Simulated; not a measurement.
Run this with the program, Python API and show what comes out.

Script `composite_h4psi.py`:
```python
"""A composite energy for H4PSi: DFT geometry, MP2 basis limit, coupled-cluster correction."""

import itertools

import dft as az
from ase.data import atomic_numbers, covalent_radii
import numpy as np


def main() -> None:
    geometry_ang = [
        ("Si", (-1.0091, -0.1416, 0.38)),
        ("P", (1.1517, 0.2463, 0.6131)),
        ("H", (-1.7347, 1.137, 0.3492)),
        ("H", (-1.2421, -0.8671, -0.8776)),
        ("H", (1.529, -1.1162, 0.2791)),
        ("H", (1.3053, 0.7415, -0.7439)),
    ]
    geometry = az.Crystal.molecule()
    for symbol, xyz in geometry_ang:
        geometry = geometry.atom(symbol, xyz)

    base = geometry.calculation()
    base = base.basis(gaussian="def2-SVP").functional("r2scan", dispersion="d4")
    base = base.spin("collinear", total=1)
    symbols = [site.symbol for site in geometry.cartesian_sites]
    start = np.array([site.position_ang for site in geometry.cartesian_sites], dtype=float)
    data = base.relax(force_tolerance=0.01, max_steps=100).run(threads=1, backend="cpu").report
    end = np.array(data["positions_ang"])
    # pairs closer than 1.2 times the sum of covalent radii, before or after
    radius = [covalent_radii[atomic_numbers[s]] for s in symbols]
    span = lambda where, i, j: np.linalg.norm(where[i] - where[j])
    bonded = [(i, j) for i, j in itertools.combinations(range(len(symbols)), 2) if min(span(start, i, j), span(end, i, j)) < 1.2 * (radius[i] + radius[j])]
    print("pair        before    after (A)")
    for i, j in bonded:
        print(f"{symbols[i]}{i}-{symbols[j]}{j}".ljust(10), f"{span(start, i, j):8.4f} {span(end, i, j):8.4f}")
    for first, second in list(itertools.combinations(bonded, 2)):
        shared = set(first) & set(second)
        if shared and symbols[(j := shared.pop())] != "H":
            i, k = sorted((set(first) | set(second)) - {j})
            u, v = end[i] - end[j], end[k] - end[j]
            angle = np.degrees(np.arccos(np.clip(u @ v / np.linalg.norm(u) / np.linalg.norm(v), -1, 1)))
            print(f"final angle {symbols[i]}{i}-{symbols[j]}{j}-{symbols[k]}{k}: {angle:.2f} deg")

    minimum = az.Crystal.molecule()
    for symbol, place in zip(symbols, end):
        minimum = minimum.atom(symbol, place.tolist())
    at_minimum = minimum.calculation().spin("collinear", total=1)
    # MP2 extrapolated to the basis limit, plus the small-basis difference CCSD(T) - MP2
    level = lambda method, basis: at_minimum.basis(gaussian=basis).correlation(method).run(threads=1, backend="cpu").report
    small, large, cluster = level("mp2", "cc-pVDZ"), level("mp2", "cc-pVTZ"), level("ccsd_t", "cc-pVDZ")
    corr = lambda each: (each["free_energy_ev"] - each["reference_energy_ev"]) / 27.211386246
    mp2_limit = (27 * corr(large) - 8 * corr(small)) / 19
    pieces = {"HF / cc-pVTZ": large["reference_energy_ev"] / 27.211386246, "MP2 correlation, DZ-TZ limit": mp2_limit, "CCSD(T) - MP2 / cc-pVDZ": corr(cluster) - corr(small)}
    for name, value in pieces.items():
        print(f"{name:32s} {value:14.6f} Ha")
    print(f"{'sum':32s} {sum(pieces.values()):14.6f} Ha")
    print("T1 diagnostic", round(cluster["correlation"]["coupled_cluster"]["t1_diagnostic"], 4))


if __name__ == "__main__":
    main()
```

```console
$ python composite_h4psi.py
pair        before    after (A)
Si0-P1       2.2077   2.2626
Si0-H2       1.4705   1.4939
Si0-H3       1.4704   1.4977
P1-H4        1.4527   1.4298
P1-H5        1.4527   1.4333
final angle P1-Si0-H2: 110.63 deg
final angle P1-Si0-H3: 116.75 deg
final angle Si0-P1-H4: 93.59 deg
final angle Si0-P1-H5: 95.22 deg
final angle H2-Si0-H3: 110.47 deg
final angle H4-P1-H5: 93.00 deg
HF / cc-pVTZ                        -631.985329 Ha
MP2 correlation, DZ-TZ limit          -0.289309 Ha
CCSD(T) - MP2 / cc-pVDZ               -0.050679 Ha
sum                                 -632.325318 Ha
T1 diagnostic 0.0131
```

What to keep in mind:
- Total energies depend on the basis set; only differences at equal settings carry meaning.
- The sum leaves out core correlation, relativity, the Hartree-Fock basis error and zero-point energy; a DZ-TZ extrapolation is rough.
- The species is open-shell (spin multiplicity 2).
- Inner cores stay frozen, so this is valence correlation.
- For Al to Cl the sets with a tight d function, cc-pV(X+d)Z, are usual.
- An extrapolation from small basis sets is rough.
- It ran for 44 s on 1 thread of Arm Neoverse V2, with other jobs on the host, peak memory 0.27 GiB.
